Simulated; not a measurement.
# CH2O + H2S: molecular dynamics

Purpose: to follow the two partners and see whether they stay together, part or react. The start is relaxed first. Runs: 400 steps of 0.5 fs at constant energy, with velocities drawn for 50 K; 400 steps of 0.25 fs under a Langevin thermostat at 400 K. SMILES of the start: S.C=O.

Program: an electronic-structure code. Level of theory: RKS PBE/STO-3G. These are calculated values, not measurements.

**1. The starting structure**

Bond lengths: S1–H2 1.325 Å, S1–H3 1.331 Å, C4–O5 1.196 Å, C4–H6 1.101 Å, C4–H7 1.102 Å. Angles: H2–S1–H3 92.3°, O5–C4–H6 122.2°, O5–C4–H7 122.7°, H6–C4–H7 115.0°.

Structure file:

```xyz
7

S    -0.4020    0.7582   -2.2644
H     0.0319   -0.4272   -2.6681
H     0.3515    0.7201   -1.1681
C     0.0014   -0.2638    1.5263
O     0.8633    0.0548    0.7605
H     0.2088   -0.8571    2.4303
H    -1.0548    0.0151    1.3836
```

**2. Relaxing the start**

Input file input.yaml:

```yaml
crystal:
  periodic: [false, false, false]
  atoms:
    - { symbol: S, position_ang: [-0.402, 0.7582, -2.2644] }
    - { symbol: H, position_ang: [0.0319, -0.4272, -2.6681] }
    - { symbol: H, position_ang: [0.3515, 0.7201, -1.1681] }
    - { symbol: C, position_ang: [0.0014, -0.2638, 1.5263] }
    - { symbol: O, position_ang: [0.8633, 0.0548, 0.7605] }
    - { symbol: H, position_ang: [0.2088, -0.8571, 2.4303] }
    - { symbol: H, position_ang: [-1.0548, 0.0151, 1.3836] }
basis:
  gaussian: { orbitals: STO-3G }
hamiltonian:
  xc: pbe
relax:
  f_tol: 0.02
  max_steps: 40
```

Launch:

```sh
dft run input.yaml --threads 1 --pin off --max-ram 2048MiB --backend cpu --events-out ev --progress --plain --runs-dir out
```

The program printed, shortened:

```text
Warning: RAYON_NUM_THREADS=1 ignored (pool sized by the plan → 1); use --threads N
[...]
Functional definition: PBE
[...]
308 factors; integrals over basis functions are off by at most 1.0e-5 eV
[...]
mean field -13812.10790783 eV, -507.5856034297 hartree, gradient 5.0e-5 eV, S^2 0.000000; 0 other end points of the search recorded, 0 dependent functions left out
[...]
reference -13812.10792608 eV, -507.5856041005 hartree; 17, 17 occupied and 6, 6 virtual orbitals, 308 factors
relax step   1: F+E_penalty+E_count = -13812.10790783 eV  Δ(F+E_penalty+E_count) = +0.000e0 eV  max|allowed force component| = 4.821e0 eV/Å  Δτ_max = 0.0000 Å  (19 SCF iters, accepted)
[...]
relax step   4: F+E_penalty+E_count = -13812.44674084 eV  Δ(F+E_penalty+E_count) = -1.973e-2 eV  max|allowed force component| = 6.445e-1 eV/Å  Δτ_max = 0.0276 Å  (26 SCF iters, accepted)
[...]
relax step   7: F+E_penalty+E_count = -13812.48658435 eV  Δ(F+E_penalty+E_count) = -1.917e-3 eV  max|allowed force component| = 8.605e-2 eV/Å  Δτ_max = 0.0406 Å  (26 SCF iters, accepted)
[...]
relax step  10: F+E_penalty+E_count = -13812.49196798 eV  Δ(F+E_penalty+E_count) = -1.862e-3 eV  max|allowed force component| = 3.615e-2 eV/Å  Δτ_max = 0.0545 Å  (26 SCF iters, accepted)
[...]
relax step  12: F+E_penalty+E_count = -13812.49109393 eV  Δ(F+E_penalty+E_count) = +1.123e-3 eV  max|allowed force component| = 1.572e-1 eV/Å  Δτ_max = 0.0960 Å  (25 SCF iters, rejected (line search))
[...]
relax step  13: F+E_penalty+E_count = -13812.49218720 eV  Δ(F+E_penalty+E_count) = +2.923e-5 eV  max|allowed force component| = 7.880e-2 eV/Å  Δτ_max = 0.0469 Å  (26 SCF iters, rejected (line search))
```

**3. The log goes on: start relaxed**

Output, continued, shortened:

```text
[...]
308 factors; integrals over basis functions are off by at most 3.7e-5 eV
mean field -13812.49216240 eV, -507.5997245247 hartree, gradient 1.3e-5 eV, S^2 0.000000; 0 other end points of the search recorded, 0 dependent functions left out
[...]
reference -13812.49218029 eV, -507.5997251821 hartree; 17, 17 occupied and 6, 6 virtual orbitals, 308 factors
relax step  14: F+E_penalty+E_count = -13812.49216240 eV  Δ(F+E_penalty+E_count) = +5.403e-5 eV  max|allowed force component| = 6.669e-2 eV/Å  Δτ_max = 0.0233 Å  (26 SCF iters, rejected (line search))
[...]
relax step  16: F+E_penalty+E_count = -13812.49185392 eV  Δ(F+E_penalty+E_count) = +4.402e-4 eV  max|allowed force component| = 1.622e-1 eV/Å  Δτ_max = 0.0981 Å  (24 SCF iters, rejected (line search))
[...]
reference -13812.49277693 eV, -507.5997471082 hartree; 17, 17 occupied and 6, 6 virtual orbitals, 308 factors
Total energy: -13812.49277693 eV, -507.5997471082 hartree
Atom 0 at    -0.448739     0.790892    -2.117115 Å, force    -0.000047    -0.003991    -0.004782 eV/Å
Atom 1 at     0.182864    -0.186288    -2.833085 Å, force    -0.000422     0.004805     0.001285 eV/Å
Atom 2 at     0.189743     0.379419    -0.957562 Å, force     0.000706    -0.002224     0.003218 eV/Å
Atom 3 at     0.011664    -0.246115     1.482476 Å, force    -0.003891     0.002994     0.001325 eV/Å
Atom 4 at     0.898281    -0.184777     0.581717 Å, force    -0.001867    -0.000895     0.001859 eV/Å
Atom 5 at     0.243216    -0.556552     2.545342 Å, force     0.001990    -0.001291    -0.003325 eV/Å
Atom 6 at    -1.076929     0.003522     1.298327 Å, force     0.003531     0.000602     0.000419 eV/Å
Dipole moment:    -0.010049    -0.229501     0.497389 e Å
```

Wall time 21 s (1 thread of Arm Neoverse V1, shared host); peak memory 0.11 GiB.

Relaxation path:

| step | energy from step 1 (eV) | largest force component (eV/Å) |
| --- | --- | --- |
| 1 | 0.0000 | 4.8208 |
| 2 | -0.3191 | 0.7885 |
| 3x | -0.0614 | 2.7877 |
| 4 | -0.3388 | 0.6445 |
| 5 | -0.3709 | 0.2382 |
| 6 | -0.3768 | 0.1005 |
| 7 | -0.3787 | 0.0861 |
| 8 | -0.3796 | 0.1630 |
| 9 | -0.3822 | 0.1833 |
| 10 | -0.3841 | 0.0361 |
| 11 | -0.3843 | 0.0137 |
| 12x | -0.3832 | 0.1572 |
| 13x | -0.3843 | 0.0788 |
| 14x | -0.3843 | 0.0667 |
| 15 | -0.3844 | 0.0036 |
| 16x | -0.3839 | 0.1622 |
| 17 | -0.3846 | 0.0241 |
| 18x | -0.3846 | 0.0897 |
| 19 | -0.3847 | 0.0633 |
| 20x | -0.3838 | 0.1634 |
| 21 | -0.3848 | 0.0125 |
| 22 | -0.3849 | 0.0048 |

Step 1 is the start. 7 steps were tried and not accepted (marked x).

After: Bond lengths: S1–H2 1.366 Å, S1–H3 1.386 Å, C4–O5 1.265 Å, C4–H6 1.131 Å, C4–H7 1.132 Å. Angles: H2–S1–H3 90.8°, O5–C4–H6 122.6°, O5–C4–H7 123.2°, H6–C4–H7 114.2°.

**4. Run 1**

400 steps of 0.5 fs at constant energy, with velocities drawn for 50 K, from the relaxed start.

Input file input.yaml:

```yaml
crystal:
  periodic: [false, false, false]
  atoms:
    - { symbol: S, position_ang: [-0.448739, 0.790892, -2.117115] }
    - { symbol: H, position_ang: [0.182864, -0.186288, -2.833085] }
    - { symbol: H, position_ang: [0.189743, 0.379419, -0.957562] }
    - { symbol: C, position_ang: [0.011664, -0.246115, 1.482476] }
    - { symbol: O, position_ang: [0.898281, -0.184777, 0.581717] }
    - { symbol: H, position_ang: [0.243216, -0.556552, 2.545342] }
    - { symbol: H, position_ang: [-1.076929, 0.003522, 1.298327] }
basis:
  gaussian: { orbitals: STO-3G }
hamiltonian:
  xc: pbe
md:
  timestep: 0.5
  n_steps: 400
  ensemble: nve
  temperature: 50.0
  initial_velocities: maxwell_boltzmann
  seed: 552459
```

Launch:

```sh
dft run input.yaml --threads 1 --pin off --max-ram 2048MiB --backend cpu --events-out ev --progress --plain --runs-dir out
```

The program printed, shortened:

```text
Warning: RAYON_NUM_THREADS=1 ignored (pool sized by the plan → 1); use --threads N
[...]
Functional definition: PBE
[...]
308 factors; integrals over basis functions are off by at most 9.5e-6 eV
[...]
mean field -13812.49276842 eV, -507.5997467956 hartree, gradient 6.2e-6 eV, S^2 0.000000; 0 other end points of the search recorded, 0 dependent functions left out
[...]
reference -13812.49278636 eV, -507.5997474548 hartree; 17, 17 occupied and 6, 6 virtual orbitals, 308 factors
md step     0: t =     0.00 fs  T =    50.0 K  F+E_penalty+E_count = -13812.49276842 eV  E_kin = 0.032315 eV  conserved = -13812.46045342 eV  (22 SCF iters)
[...]
md step    20: t =    10.00 fs  T =    36.4 K  F+E_penalty+E_count = -13812.48398551 eV  E_kin = 0.023544 eV  conserved = -13812.46044173 eV  (19 SCF iters)
[...]
md step    40: t =    20.00 fs  T =    25.4 K  F+E_penalty+E_count = -13812.47685191 eV  E_kin = 0.016420 eV  conserved = -13812.46043211 eV  (19 SCF iters)
[...]
md step    60: t =    30.00 fs  T =    27.3 K  F+E_penalty+E_count = -13812.47810191 eV  E_kin = 0.017671 eV  conserved = -13812.46043053 eV  (19 SCF iters)
[...]
md step    80: t =    40.00 fs  T =    19.2 K  F+E_penalty+E_count = -13812.47283317 eV  E_kin = 0.012414 eV  conserved = -13812.46041961 eV  (19 SCF iters)
md step    81: t =    40.50 fs  T =    19.7 K  F+E_penalty+E_count = -13812.47317686 eV  E_kin = 0.012753 eV  conserved = -13812.46042383 eV  (19 SCF iters)
```

**5. More of the same log: dynamics from the start**

Output, continued, shortened:

```text
md step    82: t =    41.00 fs  T =    20.4 K  F+E_penalty+E_count = -13812.47361689 eV  E_kin = 0.013188 eV  conserved = -13812.46042883 eV  (19 SCF iters)
[...]
md step   108: t =    54.00 fs  T =    19.8 K  F+E_penalty+E_count = -13812.47324475 eV  E_kin = 0.012812 eV  conserved = -13812.46043309 eV  (19 SCF iters)
[...]
md step   134: t =    67.00 fs  T =    21.1 K  F+E_penalty+E_count = -13812.47409876 eV  E_kin = 0.013669 eV  conserved = -13812.46043021 eV  (19 SCF iters)
[...]
md step   160: t =    80.00 fs  T =    30.7 K  F+E_penalty+E_count = -13812.48025310 eV  E_kin = 0.019829 eV  conserved = -13812.46042451 eV  (19 SCF iters)
[...]
md step   184: t =    92.00 fs  T =    38.0 K  F+E_penalty+E_count = -13812.48498119 eV  E_kin = 0.024549 eV  conserved = -13812.46043243 eV  (18 SCF iters)
md step   185: t =    92.50 fs  T =    38.1 K  F+E_penalty+E_count = -13812.48508950 eV  E_kin = 0.024655 eV  conserved = -13812.46043499 eV  (18 SCF iters)
```

**6. The log goes on: dynamics from the start**

Output, continued, shortened:

```text
md step   186: t =    93.00 fs  T =    38.2 K  F+E_penalty+E_count = -13812.48512791 eV  E_kin = 0.024691 eV  conserved = -13812.46043682 eV  (18 SCF iters)
[...]
md step   207: t =   103.50 fs  T =    27.0 K  F+E_penalty+E_count = -13812.47787909 eV  E_kin = 0.017444 eV  conserved = -13812.46043459 eV  (20 SCF iters)
[...]
md step   228: t =   114.00 fs  T =    24.4 K  F+E_penalty+E_count = -13812.47622918 eV  E_kin = 0.015797 eV  conserved = -13812.46043246 eV  (19 SCF iters)
[...]
md step   249: t =   124.50 fs  T =    28.5 K  F+E_penalty+E_count = -13812.47884786 eV  E_kin = 0.018414 eV  conserved = -13812.46043371 eV  (20 SCF iters)
[...]
md step   399: t =   199.50 fs  T =    36.6 K  F+E_penalty+E_count = -13812.48405707 eV  E_kin = 0.023629 eV  conserved = -13812.46042805 eV  (19 SCF iters)
[...]
md step   400: t =   200.00 fs  T =    36.8 K  F+E_penalty+E_count = -13812.48418405 eV  E_kin = 0.023756 eV  conserved = -13812.46042769 eV  (22 SCF iters)
Total energy: -13812.48420262 eV, -507.5994320083 hartree
Atom 0 at    -0.460242     0.768970    -2.154466 Å, force     0.133106    -0.047784     0.032970 eV/Å
Atom 1 at     0.784743     0.907143    -2.701652 Å, force    -0.050810     0.025473    -0.053944 eV/Å
Atom 2 at     0.108234     0.250452    -1.000822 Å, force    -0.125789     0.038360     0.042631 eV/Å
Atom 3 at     0.079482    -0.188260     1.579766 Å, force    -0.102322     0.110679    -0.086103 eV/Å
Atom 4 at     0.819008    -0.261453     0.559208 Å, force     0.183621    -0.057217    -0.192838 eV/Å
Atom 5 at     0.480916    -0.383058     2.616584 Å, force    -0.115939    -0.020943     0.142044 eV/Å
Atom 6 at    -1.019011     0.090429     1.524860 Å, force     0.078133    -0.048567     0.115241 eV/Å
Dipole moment:     0.074340    -0.095369     0.536035 e Å
```

It took 4.9 min on 1 thread of Arm Neoverse V1, shared host; peak memory 0.07 GiB.

**7. The trajectory**

The trajectory, every 16 steps (energies from step 0):

| time (fs) | T (K) | potential energy change (meV/atom) | total energy change (meV/atom) | closest contact of the partners (Å) |
| --- | --- | --- | --- | --- |
| 0.0 | 50 | 0.0 | 0.00 | 1.79 |
| 8.0 | 35 | 1.4 | 0.00 | 1.77 |
| 16.0 | 25 | 2.3 | 0.00 | 1.77 |
| 24.0 | 25 | 2.3 | 0.00 | 1.76 |
| 32.0 | 30 | 1.9 | 0.00 | 1.75 |
| 40.0 | 19 | 2.8 | 0.00 | 1.76 |
| 48.0 | 18 | 2.9 | 0.00 | 1.76 |
| 56.0 | 21 | 2.7 | 0.00 | 1.76 |
| 64.0 | 23 | 2.5 | 0.00 | 1.77 |
| 72.0 | 23 | 2.5 | 0.00 | 1.78 |
| 80.0 | 31 | 1.8 | 0.00 | 1.78 |
| 88.0 | 38 | 1.1 | 0.00 | 1.80 |
| 96.0 | 35 | 1.4 | 0.00 | 1.80 |
| 104.0 | 27 | 2.1 | 0.00 | 1.81 |
| 112.0 | 21 | 2.7 | 0.01 | 1.82 |
| 120.0 | 29 | 1.9 | 0.00 | 1.80 |
| 128.0 | 29 | 2.0 | 0.00 | 1.79 |
| 136.0 | 22 | 2.6 | 0.00 | 1.79 |
| 144.0 | 16 | 3.1 | 0.01 | 1.78 |
| 152.0 | 31 | 1.8 | 0.00 | 1.77 |
| 160.0 | 39 | 1.0 | 0.00 | 1.77 |
| 168.0 | 39 | 1.0 | 0.00 | 1.76 |
| 176.0 | 33 | 1.5 | 0.00 | 1.76 |
| 184.0 | 37 | 1.2 | 0.00 | 1.76 |
| 192.0 | 36 | 1.3 | 0.00 | 1.77 |
| 200.0 | 37 | 1.2 | 0.00 | 1.79 |

time (fs), T (K) and a bar:
```
      0.0         50 ##############################
      8.5         35 ################
     17.5         23 #####
     26.0         24 ######
     35.0         26 #######
     43.5         22 ####
     52.0         18 
     61.0         22 ###
     69.5         20 ##
     78.5         30 ###########
     87.0         38 ###################
     95.5         36 #################
    104.5         27 #########
    113.0         23 ####
    121.5         27 #########
    130.5         25 #######
    139.0         24 ######
    148.0         25 #######
    156.5         32 #############
    165.0         36 #################
    174.0         37 ##################
    182.5         39 ####################
    191.5         35 ################
    200.0         37 ##################
```

(Continued in part 2 of 2.)
